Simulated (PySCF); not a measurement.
## How good is the calculation?

Atom-mapped SMILES (the numbers label the heavy atoms): `[CH3:1][CH:2]([CH3:3])[CH:4]=[O:5]`. Each H is labelled by its parent atom.

Measured values that the calculation should reproduce: δ 13C C2 41.1; C1/C3 15.5; δ 1H H(C2) 2.39; H(C1)/H(C3) 1.13 ppm (measured; solution, not stated per compound (mostly CDCl3 or CCl4); Pretsch, Buehlmann, Badertscher, Structure Determination of Organic Compounds, 4th ed. (2009)).

[PySCF 2.14.0 with density-fitted response routines: σ from GIAO-KT3/pcSseg-2; PBE0-D3(BJ)/def2-SVP geometry; in vacuum; averaged over atoms made equivalent by symmetry, fast rotation or ring inversion; one conformer; non-relativistic Hamiltonian]

Task: What does the calculation give, and how does it compare?

Result: 
Reference values: measured (solution, not stated per compound (mostly CDCl3 or CCl4); Pretsch, Buehlmann, Badertscher, Structure Determination of Organic Compounds, 4th ed. (2009)).
| atoms | quantity | reference | computed |
| --- | --- | --- | --- |
| C2 | δ 13C | 41.1 | 47.6 |
| C1/C3 | δ 13C | 15.5 | 16.7 |
| H(C2) | δ 1H | 2.39 | 2.25 |
| H(C1)/H(C3) | δ 1H | 1.13 | 1.06 |

Computed shifts are σ(ref) − σ with the named reference compound (TMS for H and C) calculated as an isolated molecule at the same level.

Task: How far are the unscaled 13C shifts from the references?

Result: Mean signed difference +3.85 ppm, mean absolute 3.85 ppm over 2 comparisons; the largest is +6.5 ppm at C2 (sp3 CH α to a carbonyl).

Task: How far are the unscaled 1H shifts from the references?

Result: Mean signed difference -0.10 ppm, mean absolute 0.10 ppm over 2 comparisons; the largest is -0.14 ppm at H(C2) (hydrogen on an sp3 CH α to a carbonyl).

4 of the 9 published NMR values on file for this molecule are compared.

Run time: the KT3/pcSseg-2 NMR shielding run behind this (13 atoms in its input) took 42 s on one thread (processor not recorded).
